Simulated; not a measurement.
Geometry optimisation, RKS PBE-D4/def2-SVP.

Input:

```yaml
crystal:
  periodic: [false, false, false]
  atoms:
    - { symbol: "N", position_ang: [-0.4241, 1.0507, -0.276] }
    - { symbol: C, position_ang: [-0.051, -0.2906, -0.043] }
    - { symbol: C, position_ang: [0.2679, -1.418, 0.1449] }
    - { symbol: F, position_ang: [0.7665, -2.6733, 0.3818] }
    - { symbol: H, position_ang: [0.2161, 1.6481, -0.8089] }
    - { symbol: H, position_ang: [-0.7334, 1.6192, 0.555] }
basis:
  gaussian: { orbitals: def2-SVP }
hamiltonian:
  xc: pbe
  dispersion: d4
relax:
  f_tol: 0.02
  max_steps: 50
```

Run as:

```bash
$ dft run input.yaml --threads 1 --pin off --max-ram 2048MiB --backend cpu --events-out ev --progress --plain --runs-dir out
```

Where does it end, and by what steps?

The forces met the threshold. After 14 steps the energy has fallen by 0.331 eV; C2 moved furthest, 0.11 Å.

| step | energy less start (eV) | largest force component (eV/Å) | accepted |
| --- | --- | --- | --- |
| 0 | 0.0000 | 6.255 | yes |
| 1 | -0.2846 | 1.242 | yes |
| 2 | -0.3200 | 0.323 | yes |
| 3 | -0.3257 | 0.047 | yes |
| 4 | -0.3262 | 0.088 | yes |
| 5 | -0.3268 | 0.033 | yes |
| 6 | -0.2770 | 1.025 | no |
| 7 | -0.3286 | 0.053 | yes |
| 8 | -0.3250 | 0.269 | no |
| 9 | -0.3298 | 0.167 | yes |
| 10 | -0.3303 | 0.099 | yes |
| 11 | -0.3302 | 0.087 | no |
| 12 | -0.3305 | 0.062 | yes |
| 13 | -0.3305 | 0.030 | yes |
| 14 | -0.3306 | 0.007 | yes |

```xyz
6
Properties=species:S:1:pos:R:3
N -0.420 1.030 -0.261
C 0.028 -0.224 -0.002
C 0.234 -1.430 0.093
F 0.731 -2.591 0.392
H 0.213 1.602 -0.828
H -0.744 1.548 0.561
```

The run took 36 s on 1 thread of Arm Neoverse N1, with other jobs on the host, peak memory 0.12 GiB.
